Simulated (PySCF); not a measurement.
# CH6NSi (SMILES NC[SiH2]): a chain of runs, part 3 of 4

PySCF 2.14.0. The steps go on from the part before.

**6. The energy at UMP2/BFD-VTZ (core potential) (run 5)**

input.py

```python
from pyscf import gto, scf, mp

molecule = gto.Mole()
molecule.atom = [
    ('N', (-0.842176, 0.737075, -0.998317)),
    ('C', (0.361164, 0.505065, 0.065431)),
    ('Si', (0.077350, -0.878188, 1.238622)),
    ('H', (-1.628880, 0.124983, -0.916404)),
    ('H', (-0.536374, 0.875783, -1.939344)),
    ('H', (-0.551755, 1.483781, -0.180058)),
    ('H', (1.278017, 0.582678, -0.493888)),
    ('H', (-0.329875, -2.172822, 0.616488)),
    ('H', (1.292857, -1.076555, 2.055706)),
]
molecule.charge = 0
molecule.ecp = 'bfd'
molecule.spin = 1
molecule.verbose = 3
molecule.basis = 'bfd-vtz'
molecule.max_memory = 1860
molecule.build()

myscf = scf.UHF(molecule)
myscf.kernel()
if not myscf.converged:
    myscf = myscf.newton().run(myscf.mo_coeff, myscf.mo_occ)

pt = mp.MP2(myscf).run()
etot = pt.e_tot
print('E = %.10f Eh' % etot)
myscf.analyze()
```

Command:

```
$ OMP_NUM_THREADS=1 python input.py
```

The program printed:

```text
converged SCF energy = -22.3363400444707  <S^2> = 0.75622195  2S+1 = 2.0062123
E(UMP2) = -22.8551563564577  E_corr = -0.518816311987005
E(SCS-UMP2) = -22.8606486096362  E_corr = -0.524308565165476
E = -22.8551563565 Eh
**** MO energy ****
                             alpha | beta                alpha | beta
MO #1   energy= -1.22766778509722  | -1.22716016911221  occ= 1 | 1
MO #2   energy= -0.885416097012268 | -0.877231435943299 occ= 1 | 1
MO #3   energy= -0.733589616850998 | -0.726685725569361 occ= 1 | 1
MO #4   energy= -0.716797825032316 | -0.708206427293747 occ= 1 | 1
MO #5   energy= -0.645954848200351 | -0.616022783099177 occ= 1 | 1
MO #6   energy= -0.519316359043113 | -0.517195141255976 occ= 1 | 1
MO #7   energy= -0.483980864077758 | -0.468661756146819 occ= 1 | 1
MO #8   energy= -0.457470137114574 | -0.450512676116941 occ= 1 | 1
MO #9   energy= -0.329536430888483 | -0.294658675282514 occ= 1 | 1
MO #10  energy= -0.279660138495515 | 0.0688047902750899 occ= 1 | 0
MO #11  energy= 0.125693531371556  | 0.135079869005411  occ= 0 | 0
MO #12  energy= 0.152653583615477  | 0.160375975153927  occ= 0 | 0
MO #13  energy= 0.186697649596269  | 0.202157227266203  occ= 0 | 0
MO #14  energy= 0.202209596086636  | 0.227401036818265  occ= 0 | 0
MO #15  energy= 0.240819669857526  | 0.259994464359195  occ= 0 | 0
MO #16  energy= 0.259735358211099  | 0.271580878896379  occ= 0 | 0
MO #17  energy= 0.263531468946003  | 0.272002940627774  occ= 0 | 0
MO #18  energy= 0.278480687793744  | 0.303579743044559  occ= 0 | 0
MO #19  energy= 0.305665543491641  | 0.31724828828926   occ= 0 | 0
MO #20  energy= 0.327167793038122  | 0.359032960733302  occ= 0 | 0
MO #21  energy= 0.360071256081312  | 0.372777748977216  occ= 0 | 0
MO #22  energy= 0.387562569750574  | 0.402424936636391  occ= 0 | 0
MO #23  energy= 0.420345836659774  | 0.441508159617957  occ= 0 | 0
MO #24  energy= 0.44629377603529   | 0.460942238440225  occ= 0 | 0
MO #25  energy= 0.46158279048505   | 0.473388129067617  occ= 0 | 0
MO #26  energy= 0.510650995891325  | 0.518058669920904  occ= 0 | 0
MO #27  energy= 0.540649205295866  | 0.563105922892365  occ= 0 | 0
MO #28  energy= 0.559854626688987  | 0.571138609518193  occ= 0 | 0
MO #29  energy= 0.582858337905183  | 0.58694206658441   occ= 0 | 0
MO #30  energy= 0.627185842463404  | 0.63703906078593   occ= 0 | 0
MO #31  energy= 0.659451949838014  | 0.670190669008021  occ= 0 | 0
MO #32  energy= 0.705349186065124  | 0.70714558437984   occ= 0 | 0
MO #33  energy= 0.761828363313806  | 0.770200525951658  occ= 0 | 0
MO #34  energy= 0.788692345637769  | 0.790856466910367  occ= 0 | 0
MO #35  energy= 0.802115098043054  | 0.808421782653054  occ= 0 | 0
MO #36  energy= 0.817776708884169  | 0.821140937963976  occ= 0 | 0
MO #37  energy= 0.850707408263766  | 0.855236864127479  occ= 0 | 0
MO #38  energy= 0.893828233268903  | 0.899738810791551  occ= 0 | 0
MO #39  energy= 0.917619265599775  | 0.923655538376177  occ= 0 | 0
MO #40  energy= 0.952432634143226  | 0.960913949806706  occ= 0 | 0
MO #41  energy= 0.987056552039718  | 0.99544961243031   occ= 0 | 0
MO #42  energy= 1.00090134569827   | 1.01093989751526   occ= 0 | 0
MO #43  energy= 1.01908740818528   | 1.05278287415702   occ= 0 | 0
MO #44  energy= 1.06148860064198   | 1.08259125107101   occ= 0 | 0
MO #45  energy= 1.07239951197626   | 1.08991587480447   occ= 0 | 0
MO #46  energy= 1.08879583912323   | 1.10146326161643   occ= 0 | 0
MO #47  energy= 1.14460639510036   | 1.15667798099819   occ= 0 | 0
MO #48  energy= 1.17793675702596   | 1.18393342671592   occ= 0 | 0
MO #49  energy= 1.20800021522917   | 1.21599485655892   occ= 0 | 0
MO #50  energy= 1.22797100176367   | 1.24055827119589   occ= 0 | 0
MO #51  energy= 1.27337060536697   | 1.28751469682723   occ= 0 | 0
MO #52  energy= 1.29335498924221   | 1.30442250323384   occ= 0 | 0
MO #53  energy= 1.31836904558503   | 1.33880998371687   occ= 0 | 0
MO #54  energy= 1.32708970278114   | 1.34228701420135   occ= 0 | 0
MO #55  energy= 1.35588911495262   | 1.36708628073242   occ= 0 | 0
MO #56  energy= 1.39506360222901   | 1.39924118721304   occ= 0 | 0
MO #57  energy= 1.41223458943399   | 1.41850172941831   occ= 0 | 0
MO #58  energy= 1.43603897360013   | 1.44219184350381   occ= 0 | 0
MO #59  energy= 1.45920361087679   | 1.46637439197471   occ= 0 | 0
MO #60  energy= 1.48703695877943   | 1.49095693157142   occ= 0 | 0
MO #61  energy= 1.51268121017491   | 1.52847490131546   occ= 0 | 0
MO #62  energy= 1.52891714436702   | 1.53814278771754   occ= 0 | 0
MO #63  energy= 1.57040455598994   | 1.5777952468895    occ= 0 | 0
MO #64  energy= 1.59402271994391   | 1.6002864997509    occ= 0 | 0
MO #65  energy= 1.64114909874291   | 1.64698965164099   occ= 0 | 0
MO #66  energy= 1.70423894729168   | 1.7175805833557    occ= 0 | 0
MO #67  energy= 1.7281504576926    | 1.73250985051148   occ= 0 | 0
MO #68  energy= 1.7430647944633    | 1.75159808914443   occ= 0 | 0
MO #69  energy= 1.8002065707953    | 1.80763268635048   occ= 0 | 0
MO #70  energy= 1.82934248944385   | 1.83597475816626   occ= 0 | 0
MO #71  energy= 1.84412217138264   | 1.84964996720609   occ= 0 | 0
MO #72  energy= 1.86525286608275   | 1.87209706243633   occ= 0 | 0
MO #73  energy= 1.89769376484381   | 1.90276859816253   occ= 0 | 0
MO #74  energy= 1.90951373165485   | 1.91383391167116   occ= 0 | 0
MO #75  energy= 1.97040818950949   | 1.97204851856956   occ= 0 | 0
MO #76  energy= 2.04384910474502   | 2.04764745284973   occ= 0 | 0
MO #77  energy= 2.06074900085575   | 2.06609173442077   occ= 0 | 0
MO #78  energy= 2.1340946752501    | 2.1375614501351    occ= 0 | 0
MO #79  energy= 2.17082871822875   | 2.17575410896538   occ= 0 | 0
MO #80  energy= 2.20982426096724   | 2.21159401895828   occ= 0 | 0
MO #81  energy= 2.25621305455698   | 2.25916904468734   occ= 0 | 0
MO #82  energy= 2.30050543357472   | 2.30503429665789   occ= 0 | 0
MO #83  energy= 2.39310795238798   | 2.39493331079973   occ= 0 | 0
MO #84  energy= 2.51361341386651   | 2.51494589496905   occ= 0 | 0
MO #85  energy= 2.543223603408     | 2.54769236477897   occ= 0 | 0
MO #86  energy= 2.78494333308246   | 2.7874557681622    occ= 0 | 0
MO #87  energy= 2.9082791970211    | 2.9104928794507    occ= 0 | 0
MO #88  energy= 2.96919060168953   | 2.97057056420122   occ= 0 | 0
MO #89  energy= 3.08007885369494   | 3.08061880945603   occ= 0 | 0
MO #90  energy= 3.10185940870473   | 3.10297002496743   occ= 0 | 0
MO #91  energy= 3.14180751811751   | 3.14291929881521   occ= 0 | 0
MO #92  energy= 3.19303263204308   | 3.19454044763535   occ= 0 | 0
MO #93  energy= 3.21450143997975   | 3.21740249651908   occ= 0 | 0
MO #94  energy= 3.22222967515712   | 3.2249437515758    occ= 0 | 0
MO #95  energy= 3.25876929560863   | 3.26006825189228   occ= 0 | 0
MO #96  energy= 3.27693055492235   | 3.27853786568421   occ= 0 | 0
MO #97  energy= 3.30978705875031   | 3.31188837738946   occ= 0 | 0
MO #98  energy= 3.3195341417841    | 3.32184120694226   occ= 0 | 0
MO #99  energy= 3.34812929891146   | 3.34999281672261   occ= 0 | 0
MO #100 energy= 3.41556810957436   | 3.41756244027978   occ= 0 | 0
MO #101 energy= 3.42298058259656   | 3.42450498687891   occ= 0 | 0
MO #102 energy= 3.44868005588977   | 3.45110694277355   occ= 0 | 0
MO #103 energy= 3.48352131444339   | 3.48562797400189   occ= 0 | 0
MO #104 energy= 3.52414510042565   | 3.52624581960277   occ= 0 | 0
MO #105 energy= 3.59058411973455   | 3.59295550271398   occ= 0 | 0
MO #106 energy= 3.65679732671864   | 3.65802131980569   occ= 0 | 0
MO #107 energy= 3.67715915752528   | 3.67924522638525   occ= 0 | 0
MO #108 energy= 3.70263682539892   | 3.70518594439732   occ= 0 | 0
MO #109 energy= 3.70787465172974   | 3.70992595425654   occ= 0 | 0
MO #110 energy= 3.73747471840974   | 3.7407727280798    occ= 0 | 0
MO #111 energy= 3.75270625875081   | 3.75495259874453   occ= 0 | 0
MO #112 energy= 3.7673320553791    | 3.76924815581688   occ= 0 | 0
MO #113 energy= 3.81966341806002   | 3.82171541833469   occ= 0 | 0
MO #114 energy= 3.86255703851117   | 3.86431938083949   occ= 0 | 0
MO #115 energy= 3.91021665475306   | 3.91332321117978   occ= 0 | 0
MO #116 energy= 3.91707799900732   | 3.91958084278345   occ= 0 | 0
MO #117 energy= 3.93428234073235   | 3.93710522776113   occ= 0 | 0
MO #118 energy= 3.98431101020348   | 3.98643334585703   occ= 0 | 0
MO #119 energy= 4.09398716279739   | 4.09587463658266   occ= 0 | 0
MO #120 energy= 4.12127260960917   | 4.12218719991558   occ= 0 | 0
MO #121 energy= 4.14350492535467   | 4.14443838687801   occ= 0 | 0
MO #122 energy= 4.21365121552887   | 4.21460047226597   occ= 0 | 0
MO #123 energy= 4.28688851831241   | 4.28808892005787   occ= 0 | 0
MO #124 energy= 4.37080192021366   | 4.37144918425888   occ= 0 | 0
MO #125 energy= 4.43792605629237   | 4.43870344628879   occ= 0 | 0
MO #126 energy= 4.50324661518743   | 4.50379558421593   occ= 0 | 0
MO #127 energy= 4.57071895170173   | 4.57101398242468   occ= 0 | 0
MO #128 energy= 4.66867766172933   | 4.66923542173729   occ= 0 | 0
MO #129 energy= 4.69661244904895   | 4.6973333025049    occ= 0 | 0
MO #130 energy= 4.71467721933107   | 4.71511030582713   occ= 0 | 0
MO #131 energy= 4.80603425932273   | 4.80675741667101   occ= 0 | 0
MO #132 energy= 4.83949879848022   | 4.84031882481033   occ= 0 | 0
MO #133 energy= 4.94816814934935   | 4.94955514421747   occ= 0 | 0
MO #134 energy= 4.97302952627789   | 4.97457138414061   occ= 0 | 0
MO #135 energy= 4.9859206366562    | 4.98749631189645   occ= 0 | 0
MO #136 energy= 5.00491115650081   | 5.0061408308841    occ= 0 | 0
MO #137 energy= 5.05914516995889   | 5.06059355041019   occ= 0 | 0
MO #138 energy= 5.11559910506247   | 5.11690630752917   occ= 0 | 0
MO #139 energy= 5.1333268468369    | 5.13441167359593   occ= 0 | 0
MO #140 energy= 5.17923829134147   | 5.17962470754734   occ= 0 | 0
MO #141 energy= 5.21944464701322   | 5.22013260509281   occ= 0 | 0
MO #142 energy= 5.24006850792831   | 5.24209645685959   occ= 0 | 0
MO #143 energy= 5.33897446863328   | 5.33981139613032   occ= 0 | 0
MO #144 energy= 5.37840065985037   | 5.3787428272514    occ= 0 | 0
MO #145 energy= 5.38088017737058   | 5.38203850090228   occ= 0 | 0
MO #146 energy= 5.42471442350486   | 5.42580855899744   occ= 0 | 0
MO #147 energy= 5.49826780693757   | 5.49984959025381   occ= 0 | 0
MO #148 energy= 5.56458954331193   | 5.56596184659461   occ= 0 | 0
MO #149 energy= 5.57564035618649   | 5.57800871471443   occ= 0 | 0
MO #150 energy= 5.70623875143851   | 5.70832007486493   occ= 0 | 0
MO #151 energy= 5.75965564114631   | 5.76051449287454   occ= 0 | 0
MO #152 energy= 5.78245125797153   | 5.78287103234543   occ= 0 | 0
MO #153 energy= 5.85021097856861   | 5.85090710746948   occ= 0 | 0
MO #154 energy= 5.92740943121651   | 5.92872084579458   occ= 0 | 0
MO #155 energy= 5.97523171837431   | 5.97792407612028   occ= 0 | 0
MO #156 energy= 6.01884227130737   | 6.01948811055169   occ= 0 | 0
MO #157 energy= 6.06897844505888   | 6.07006560737936   occ= 0 | 0
MO #158 energy= 6.21296386631797   | 6.21360006641823   occ= 0 | 0
MO #159 energy= 6.33454783625073   | 6.33547166588079   occ= 0 | 0
MO #160 energy= 6.52419785054775   | 6.52438262370766   occ= 0 | 0
MO #161 energy= 6.62971721815248   | 6.62997526565575   occ= 0 | 0
MO #162 energy= 6.97030749303523   | 6.97106438948302   occ= 0 | 0
MO #163 energy= 7.17017586665731   | 7.1702580368501    occ= 0 | 0
MO #164 energy= 7.5467254131487    | 7.54859192215813   occ= 0 | 0
MO #165 energy= 9.62509531331668   | 9.62518250594557   occ= 0 | 0

To work with the spin densities directly, `use mulliken_meta_spin()` only printing them here.

 ** Mulliken spin pop alpha/beta on meta-lowdin orthogonal AOs **
 ** Mulliken Spin Density (per atom)  **
spin density of  0 N =      0.00110
spin density of  1 C =      0.03822
spin density of  2 Si =      0.91933
spin density of  3 H =     -0.00128
spin density of  4 H =     -0.00144
spin density of  5 H =      0.00006
spin density of  6 H =      0.02179
spin density of  7 H =      0.03105
spin density of  8 H =     -0.00882
 ** Mulliken pop alpha/beta on meta-lowdin orthogonal AOs **
 ** Mulliken atomic charges   ( Nelec_alpha | Nelec_beta ) **
charge of  0N =     -0.46605  (     2.73358      2.73248 )
charge of  1C =     -0.68154  (     2.35988      2.32166 )
charge of  2Si =      0.49780  (     2.21077      1.29144 )
charge of  3H =      0.24463  (     0.37705      0.37833 )
charge of  4H =      0.25076  (     0.37390      0.37534 )
charge of  5H =      0.34850  (     0.32578      0.32572 )
charge of  6H =      0.11290  (     0.45444      0.43266 )
charge of  7H =     -0.16936  (     0.60021      0.56916 )
charge of  8H =     -0.13764  (     0.56441      0.57323 )
Dipole moment(X, Y, Z, Debye): -1.41477,  0.58157, -2.96014
```

Run time: 3.3 min. Hardware: 1 thread of AMD EPYC 9R45 (Zen 5), shared host; peak memory 1.5 GiB.

[end of part 3 of 4]
